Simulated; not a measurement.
Born–Oppenheimer molecular dynamics of BCl2H2 (5 atoms, charge 0, multiplicity 2). It starts at the highest image of a converged band. Of that band: A vibrational analysis at the climbing image gives 2 clearly imaginary modes (1052i, 76i cm⁻¹): a point of higher order. A lower path may pass nearby, or the ends, which weren't checked, may share the extra mode.

All numbers below come from UKS BLYP/6-31G* in the program.

```yaml
ensemble: NVE (velocity Verlet)
time_step: 0.5 fs
steps_asked: 200
starting_velocities_drawn_for: 300 K
seed: 2313
```

Frames 0.5 fs apart, positions in Å, forces in eV/Å.

Velocities at 0 fs (Å/ps):

```
B 0.85 -4.94 2.07
H -5.11 24.63 -12.96
Cl -2.13 0.46 0.78
Cl 1.33 0.46 -0.59
H 24.19 -3.68 -15.58
```

```xyz
5
Properties=species:S:1:pos:R:3:forces:R:3 time_fs=0 energy_less_start_eV=0.000 T=300
B 0.000 -0.007 -0.042 0.00 0.02 0.01
H 0.000 -0.001 1.397 0.00 -0.02 -0.02
Cl 1.547 0.003 -0.874 0.00 -0.01 0.00
Cl -1.547 0.003 -0.874 0.00 -0.01 0.00
H 0.000 0.001 2.374 0.00 0.01 0.00
5
Properties=species:S:1:pos:R:3:forces:R:3 time_fs=0.5 energy_less_start_eV=0.001 T=297
B 0.000 -0.009 -0.041 -0.04 0.08 -0.03
H -0.003 0.011 1.390 0.03 -0.07 -0.03
Cl 1.546 0.004 -0.874 0.02 -0.02 0.00
Cl -1.547 0.004 -0.875 -0.01 -0.02 0.00
H 0.012 -0.001 2.366 -0.01 0.03 0.06
5
Properties=species:S:1:pos:R:3:forces:R:3 time_fs=1 energy_less_start_eV=0.003 T=291
B 0.001 -0.012 -0.040 -0.07 0.13 -0.07
H -0.005 0.023 1.384 0.05 -0.12 -0.05
Cl 1.545 0.004 -0.874 0.05 -0.03 0.00
Cl -1.546 0.004 -0.875 -0.01 -0.03 0.00
H 0.024 -0.002 2.359 -0.02 0.05 0.12
5
Properties=species:S:1:pos:R:3:forces:R:3 time_fs=1.5 energy_less_start_eV=0.007 T=282
B 0.001 -0.014 -0.039 -0.11 0.18 -0.10
H -0.007 0.035 1.377 0.08 -0.17 -0.06
Cl 1.544 0.004 -0.873 0.07 -0.04 -0.01
Cl -1.545 0.004 -0.875 -0.01 -0.04 0.00
H 0.036 -0.004 2.351 -0.03 0.07 0.17
5
Properties=species:S:1:pos:R:3:forces:R:3 time_fs=2 energy_less_start_eV=0.012 T=270
B 0.002 -0.017 -0.038 -0.14 0.24 -0.14
H -0.010 0.047 1.370 0.10 -0.21 -0.07
Cl 1.543 0.004 -0.873 0.09 -0.05 -0.01
Cl -1.545 0.004 -0.875 -0.01 -0.06 0.00
H 0.048 -0.005 2.344 -0.04 0.09 0.22
5
Properties=species:S:1:pos:R:3:forces:R:3 time_fs=2.5 energy_less_start_eV=0.017 T=257
B 0.002 -0.019 -0.037 -0.17 0.29 -0.16
H -0.011 0.058 1.363 0.12 -0.26 -0.09
Cl 1.542 0.004 -0.872 0.11 -0.07 -0.01
Cl -1.544 0.004 -0.876 -0.02 -0.07 0.00
H 0.060 -0.007 2.338 -0.04 0.10 0.27
5
Properties=species:S:1:pos:R:3:forces:R:3 time_fs=3 energy_less_start_eV=0.023 T=242
B 0.002 -0.021 -0.036 -0.20 0.34 -0.19
H -0.013 0.068 1.356 0.14 -0.29 -0.10
Cl 1.541 0.005 -0.872 0.13 -0.08 -0.02
Cl -1.543 0.005 -0.876 -0.02 -0.08 -0.01
H 0.072 -0.008 2.332 -0.04 0.11 0.31
5
Properties=species:S:1:pos:R:3:forces:R:3 time_fs=3.5 energy_less_start_eV=0.028 T=227
B 0.003 -0.024 -0.036 -0.23 0.39 -0.21
H -0.014 0.077 1.349 0.16 -0.33 -0.11
Cl 1.540 0.005 -0.872 0.15 -0.09 -0.02
Cl -1.543 0.005 -0.876 -0.03 -0.09 -0.01
H 0.083 -0.008 2.327 -0.05 0.12 0.35
5
Properties=species:S:1:pos:R:3:forces:R:3 time_fs=4 energy_less_start_eV=0.034 T=212
B 0.003 -0.026 -0.035 -0.26 0.44 -0.22
H -0.015 0.086 1.341 0.17 -0.36 -0.12
Cl 1.539 0.005 -0.871 0.16 -0.10 -0.03
Cl -1.542 0.005 -0.877 -0.03 -0.10 -0.01
H 0.095 -0.009 2.323 -0.05 0.13 0.38
5
Properties=species:S:1:pos:R:3:forces:R:3 time_fs=4.5 energy_less_start_eV=0.039 T=199
B 0.003 -0.028 -0.034 -0.28 0.48 -0.23
H -0.016 0.094 1.333 0.18 -0.39 -0.13
Cl 1.538 0.005 -0.871 0.18 -0.11 -0.03
Cl -1.541 0.005 -0.877 -0.03 -0.12 -0.01
H 0.106 -0.009 2.320 -0.05 0.14 0.41
5
Properties=species:S:1:pos:R:3:forces:R:3 time_fs=5 energy_less_start_eV=0.044 T=187
B 0.003 -0.029 -0.033 -0.30 0.52 -0.24
H -0.016 0.101 1.325 0.19 -0.41 -0.15
Cl 1.537 0.005 -0.870 0.20 -0.13 -0.04
Cl -1.541 0.005 -0.877 -0.04 -0.13 -0.01
H 0.118 -0.009 2.317 -0.04 0.14 0.43
5
Properties=species:S:1:pos:R:3:forces:R:3 time_fs=5.5 energy_less_start_eV=0.048 T=178
B 0.003 -0.031 -0.033 -0.32 0.56 -0.24
H -0.015 0.107 1.316 0.19 -0.43 -0.16
Cl 1.536 0.006 -0.870 0.21 -0.14 -0.04
Cl -1.540 0.006 -0.877 -0.05 -0.14 -0.01
H 0.129 -0.008 2.316 -0.04 0.14 0.45
```

Of the whole run (100 fs, mean temperature of the second half 762 K): The conserved energy stayed within 0.05 meV per atom of its start (net change -0.0054 meV per atom), so the integration is sound. The kinetic energy rose, since the run started high on the potential surface and went downhill. It ends in pieces (BCl2H + H), so much of that is their flight and rotation, not heat. A run of 0.1 ps of so small a system gives no equilibrium averages.

Time of the run: 2.9 min on 1 thread of Intel(R) Xeon(R) 6975P-C (Granite Rapids), on a shared host, peak memory 0.13 GiB.
